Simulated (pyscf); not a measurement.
Structures and frequencies: ωB97X-D3(BJ)/def2-SVP in PySCF.

Q: PBE/def2-TZVP puts the barrier of H₃Si–Cl + Cl–TiH(Cl)–Cl → Cl–Ti(Cl)(Cl)–Cl + SiH₄ (four-centre exchange; singlet surface; Cl–Si, H–Ti broken, Cl–Ti, H–Si formed) at 5.1 kcal/mol and the reaction energy at -24.0 kcal/mol, from the separated reactants. What do r²SCAN/def2-TZVP, M06-2X/def2-TZVP, ωB97M-D3(BJ)/def2-TZVP give on the same structures?

A: r²SCAN: ΔE‡ = 5.0 kcal/mol, ΔE = -24.3 kcal/mol; M06-2X: ΔE‡ = 12.1 kcal/mol, ΔE = -17.8 kcal/mol; ωB97M-D3(BJ): ΔE‡ = 12.4 kcal/mol, ΔE = -17.7 kcal/mol. PBE's barrier matches one of them and lies within 7.4 kcal/mol of the others. Its reaction energy matches one of them and lies within 6.3 kcal/mol of the others. On the reactant side the descent ends in an adduct with a Cl–Ti contact, 5.7 kcal/mol under the separated species and 10.3 kcal/mol under the saddle at ωB97X-D3(BJ)/def2-TZVP. What is counted as formed (Cl–Ti) is already present as a longer contact in the reactant adduct; forming that adduct is a step of its own. At ωB97X-D3(BJ)/def2-TZVP the barrier from the zero used here is 4.6 kcal/mol. One saddle was located; it need not be the lowest between these sides.
